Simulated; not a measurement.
# How the LA phonon frequency at L of rock-salt TiN moves with the method

No measured value is used here.

```tsv
level (code)	value (cm⁻¹)	cell (Å³/atom)
LDA	288	9.08
PBE	267	9.58
PBEsol	279	9.29
r²SCAN	275	9.48
```

Each level is taken at its own relaxed cell. Cutoffs differ between the levels. The program's density-functional and Hartree–Fock values are scalar-relativistic unless marked +SOC, with PAW data made under PBE.

The program is a first-principles code.
